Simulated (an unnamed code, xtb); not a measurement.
Ligand exchange: BH(CH3)Cl + H2S → BH(CH3)(SH) + HCl

Species: BH(CH3)Cl, singlet; H2S (hydrogen sulfide) `S`, singlet; BH(CH3)(SH), singlet; HCl (hydrogen chloride), singlet. The partners trade Cl for SH: B–Cl and H–SH bonds give way to B–SH and H–Cl.

Shapes, held fixed at every level: PBE0-D4/def2-TZVP. Flexible molecules stand in one conformer, not always the lowest. Programs: unnamed code, xtb 6.7.1. The zero-point and thermal change to 298 K, harmonic and unscaled (PBE0-D4/def2-TZVP), is +1.6 kJ/mol.

(1) Estimate ΔH(298 K) of this reaction.

## Answers

(1) The highest level, CCSD(T)/CBS estimate, gives ΔH(298 K) = +6.1 kJ/mol; the levels span +0.5 to +18.9. The column of differences is taken from that level and isn't an error. No measured value is set beside it here. The CBS estimate extrapolates MP2 from def2-TZVPP and def2-QZVPP and adds CCSD(T) − MP2 in the triple-zeta set, cores frozen. Core time is wall time times threads, on shared x86 and Arm servers, and rough.

```
                level                    kind  ΔH(298 K) (kJ/mol)  less CCSD(T)/CBS estimate core time (sum over the molecules)
             GFN1-xTB          semi-empirical                +5.1                       -1.0                                  –
          HF/def2-SVP            Hartree–Fock               +18.9                      +12.8                                  –
     SPW92/def2-TZVPP                     LDA                +0.5                       -5.6                              4.2 s
 r2SCAN-D4/def2-TZVPP                meta-GGA                +5.1                       -1.0                               15 s
r2SCAN0-D4/def2-TZVPP           global hybrid                +6.1                        0.0                               15 s
   wB97X-V/def2-TZVPP  range-separated hybrid                +8.3                       +2.2                               25 s
       MP2/def2-TZVPP     perturbation theory                +5.9                       -0.2                                  –
 CCSD(T)/CBS estimate   coupled cluster or CI                +6.1                        0.0                            2.2 min
```

Run times (wall time), on various Arm Neoverse and Intel Xeon processors (where recorded): r2SCAN0-D4/def2-TZVPP single point in the unnamed code (4 runs, 2 to 8 atoms), 0.55 to 3.8 s each on 2 threads; wB97X-V/def2-TZVPP single point in the unnamed code (4 runs, 2 to 8 atoms), 0.45 to 6.5 s each on 2 threads; PBE0-D4/def2-TZVP vibrational analysis in the unnamed code (4 runs, 2 to 8 atoms), 1.5 to 62 s each on 2 threads. The times give a sense of scale, and aren't a controlled comparison. Some hosts were shared, so the times are rough. The unnamed code was a development build.
